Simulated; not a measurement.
hcp Be

All values below come from PBE (PAW).

Numerical settings: plane-wave cutoff 500 eV, 26×26×1 k mesh (along the axes of the cell as run), Fermi–Dirac smearing 0.1 eV, scalar-relativistic PAW data made under PBE.

Cell: relaxed at this level.

| Item | Value |
|---|---|
| surface energy of the (10-11) face | 2.81 J/m² |
| work function of the (10-11) face | 4.21 eV |

The slab of 16 atoms is relaxed and unreconstructed.

Computed values are for the static lattice.

The result took roughly 20 core-minutes.

The program is an electronic-structure code.
